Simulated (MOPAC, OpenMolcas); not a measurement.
## C3H4F2 (SMILES C/C(F)=C\F): methods side by side

C3H4F2: 9 atoms, total charge 0, spin state singlet. As SMILES, `C/C(F)=C\F`. Geometry: relaxed at PBE0-D4/def2-TZVP.

Each level gives the dipole moment (D). The values are calculated.

| level | kind | program | value (D) | CPU time |
| --- | --- | --- | --- | --- |
| MNDO | semi-empirical | MOPAC | 0.30 | – |
| HF/6-31G* (spherical functions) | Hartree–Fock | OpenMolcas | 0.61 | 5.5 s |
| SVWN5/6-31G* (spherical functions) | LDA | OpenMolcas | 0.64 | 21 s |
| PBE/6-31G* (spherical functions) | GGA | OpenMolcas | 0.59 | 29 s |
| M06-L/6-31G* (spherical functions) | meta-GGA | OpenMolcas | 0.61 | 39 s |
| M06-2X/6-31G* (spherical functions) | hybrid meta-GGA | OpenMolcas | 0.61 | 36 s |

The values span 0.30 to 0.64 D. Magnitudes only. Times are those of the runs behind each value, whatever else they computed, on shared processors of several kinds: orders of magnitude only.

Hardware for the timed runs behind this: one thread of Arm Neoverse V2. The hosts were shared with other jobs.
